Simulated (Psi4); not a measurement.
CH2F2, charge -1, doublet, at the geometry of the source list (a state made from the parent by changing its charge; the spin is typed, not shown lowest) (a gas-phase anion, which may not be bound at this level). Base run: TPSS/6-31G** in Psi4.

Input for Psi4:
```
memory 2 GB

molecule {
-1 2
  F    -1.06630000   -0.74440000   -0.06750000
  C    -0.00230000    0.07460000    0.00820000
  F     1.10940000   -0.67610000   -0.08880000
  H    -0.00830000    0.57280000    0.98710000
  H    -0.03250000    0.77310000   -0.83900000
}

set basis 6-31g**
set reference uks

energy('tpss')
print_variables()
```

Each row names what was changed in the base input (with any setting that the change needs).

```tsv
change	ΔE vs base (mEh)	point group used	SCF cycles
base	0.000	c1	10
jitter_ang = 0.002	0.748	c1	11
molecule keys = symmetry c1	0.000	c1	10
molecule keys = symmetry c1, no_reorient, no_com	0.000	c1	10
molecule keys = no_reorient	0.000	c1	10
```

Open shells are given as the SCF converged; they aren't shown to be the lowest states, and a large step between rows can be another state.

A gas-phase anion may not be bound at this level; its values then depend on the basis.
